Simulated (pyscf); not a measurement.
Single points on ωB97X-D3(BJ)/def2-SVP structures (PySCF, gas phase).

### Question
For the elementary gas-phase step HO–Hf(Cl)(Cl)–Cl + hydrogen (H₂) → water (H₂O) + Cl–HfH(Cl)–Cl (singlet surface; Hf–O, H–H broken, H–O, H–Hf formed), what barrier and reaction energy does ωB97M-D3(BJ)/def2-TZVP give, measured from the separated reactants?

### Answer
ΔE‡ = 34.6 kcal/mol, ΔE = +40.4 kcal/mol. Zero-point energy shifts the barrier by +2.7 kcal/mol. It is a four-centre exchange, with an imaginary mode of 1208i cm⁻¹. On the product side the descent ends in an adduct with a Hf–O contact, 20.8 kcal/mol under the separated species and 12.5 kcal/mol under the saddle at ωB97X-D3(BJ)/def2-TZVP. At ωB97M-D3(BJ) the saddle lies under the separated products, which points to a path from their complex (located at ωB97X-D3(BJ) alone), and parting the products costs more than the saddle. What is counted as broken (Hf–O) persists as a longer contact in the product adduct; parting that adduct is a step of its own. At the saddle there is also a short H–Hf contact that neither side keeps. One saddle was located; it need not be the lowest between these sides. Elements past Kr carry the def2 core potentials, without spin-orbit coupling.
